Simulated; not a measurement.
Input for the program: R-CCSD(T)/aug-cc-pVTZ on C2H2 (SMILES C#C) with ghost functions, monomers drawn apart or pushed together.

Input:
```yaml
crystal:
  periodic: [false, false, false]
  atoms:
    - {symbol: C, position_ang: [-0.14136296, 0.60135673, -0.49772889]}
    - {symbol: C, position_ang: [0.33868034, -0.29403580, 0.13533121]}
    - {symbol: H, position_ang: [-0.56670585, 1.39547260, -1.06143003]}
    - {symbol: H, position_ang: [0.76126688, -1.08504836, 0.70559523]}
basis:
  gaussian:
    orbitals: aug-cc-pVTZ
    ghost_atoms:
      - {symbol: C, position_ang: [0.00321752, -0.82941066, 4.93180754]}
      - {symbol: O, position_ang: [-0.55137052, -0.09857197, 5.58199968]}
magnetization: {spin_polarized: false}
correlation: {method: ccsd_t, electrons: outside_noble_gas}
scf: {lower_state_search: off}
```

It printed:

```
WARN dft: RAYON_NUM_THREADS=2 ignored (pool sized by the plan → 2); use --threads N
Functional definition: HF
these checks for a lower state are left out or cut short: stability, starts, cluster_reference, orbital_swaps, neighbouring_geometries, increment
integrals: 1.19 GiB planned
1374 factors; integrals over basis functions are off by at most 5.4e-4 eV
mean field: 0.54 GiB planned
mean field evaluation 1: about -2089.5644 eV, gradient 2.5e1 eV
mean field evaluation 2: about -2089.5657 eV, gradient 2.5e1 eV
mean field evaluation 4: about -2091.2012 eV, gradient 1.8e0 eV
mean field evaluation 8: about -2091.2124 eV, gradient 5.0e-5 eV
mean field -2091.21243297 eV, -76.8506394369 hartree, gradient 1.4e-6 eV, S^2 0.000000; 0 other end points of the search recorded, 0 dependent functions left out
2 core orbitals not correlated
reference -2091.21243297 eV, -76.8506394369 hartree; 5, 5 occupied and 223, 223 virtual orbitals, 1374 factors
second order -8.51747637 eV of doubles, -0.00000000 eV of singles
coupled cluster: 3.88 GiB planned
cycle   1  -8.50818354 eV  change    9.3e-3 eV  update   7.1e-2
cycle   2  -8.76747546 eV  change   -2.6e-1 eV  update   2.2e-2
cycle   3  -8.82641450 eV  change   -5.9e-2 eV  update   1.1e-2
cycle   4  -8.82849308 eV  change   -2.1e-3 eV  update   3.0e-3
cycle   5  -8.83041141 eV  change   -1.9e-3 eV  update   8.4e-4
cycle   6  -8.83057944 eV  change   -1.7e-4 eV  update   2.1e-4
cycle   7  -8.83063546 eV  change   -5.6e-5 eV  update   4.7e-5
cycle   8  -8.83066320 eV  change   -2.8e-5 eV  update   1.6e-5
cycle   9  -8.83066410 eV  change   -9.0e-7 eV  update   4.3e-6
perturbative correction -0.45508582 eV, -0.0167240955 hartree
Total energy: -2100.49818289 eV, -77.1918844524 hartree
Checks for a lower state left out: stability, starts, cluster_reference, orbital_swaps, neighbouring_geometries, increment
```

The run converged.

Cost: roughly 40 core-seconds.
